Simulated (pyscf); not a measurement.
Four-centre exchange: H₃C–InH₂ + hydrogen fluoride (HF) → H₃C–InH–F + hydrogen (H₂)

Gas phase, singlet surface, charge 0. Bonds broken: In2–H6, F8–H9. Bonds formed: In2–F8, H6–H9. Structures and frequencies: ωB97X-D3(BJ)/def2-SVP in PySCF.

Transition state (Å):

```xyz
9

C     -0.3240     0.7223    -1.0444
In    -1.3745    -0.2883     0.5113
H      0.6579     1.0369    -0.6618
H     -0.8847     1.6193    -1.3481
H     -0.1826     0.0793    -1.9248
H     -1.7241     1.0492     1.9829
H     -2.4722    -1.5793     0.7186
F     -0.0596    -0.2853     2.2799
H     -0.9180     0.5475     2.3356
```

One imaginary mode, 989i cm⁻¹; descent along it reached the two sides named, in the forms told below.

```tsv
bond	change	reactant side (Å)	saddle	product side
In2–H6	breaks	1.770	2.019	2.8
F8–H9	breaks	0.937	1.197	2.346
In2–F8	forms	2.520	2.204	1.985
H6–H9	forms	1.944	1.013	0.764
```

Electronic energies relative to the separated reactants (kJ/mol):

```tsv
level	barrier	reaction energy	reverse barrier
ωB97X-D3(BJ)/def2-TZVP	1.7	-74.2	75.9
PBE/def2-TZVP	-14.6	-77.0	62.4
r²SCAN/def2-TZVP	-15.9	-81.6	65.7
B3LYP-D3(BJ)/def2-TZVP	-0.5	-77.6	77.1
PBE0-D3(BJ)/def2-TZVP	-0.5	-65.5	65.0
M06-2X/def2-TZVP	-2.6	-83.9	81.3
ωB97M-D3(BJ)/def2-TZVP	8.7	-68.2	76.9
HF/def2-TZVP	62.1	-60.0	122.1
```

With ωB97M-D3(BJ)/def2-TZVP energies and thermal terms (ideal gas, 1 atm, RRHO with modes under 100 cm⁻¹ raised to 100, one conformer, with R ln 2 added to the entropy of H₃C–InH₂ as if it were chiral, which it is not, and none added to that of the saddle, which is chiral, so that every ΔG below is too high by RT ln 2 and every ΔG‡ by twice that), in kJ/mol:

| T (K) | ΔH‡ | ΔG‡ | ΔH | ΔG |
|---|---|---|---|---|
| 298 | 5.3 | 48.8 | -74.0 | -66.5 |
| 600 | 3.3 | 93.9 | -71.9 | -59.8 |
| 900 | 3.8 | 139.1 | -70.6 | -54.0 |
| 1200 | 5.4 | 184.0 | -69.7 | -48.7 |

On the reactant side the descent ends in an adduct with a F–In contact, 30.4 kJ/mol under the separated species and 32.1 kJ/mol under the saddle at ωB97X-D3(BJ)/def2-TZVP. At PBE, r²SCAN, M06-2X and, barely, B3LYP-D3(BJ) and PBE0-D3(BJ) the saddle lies under the separated reactants, which points to a path from their complex (located at ωB97X-D3(BJ) alone). What is counted as formed (F–In) is already present as a longer contact in the reactant adduct; forming that adduct is a step of its own. At the saddle there is also a short H–In contact that neither side keeps. This is the saddle that the search found; another between the same sides may lie lower. Elements past Kr carry the def2 core potentials, without spin-orbit coupling.
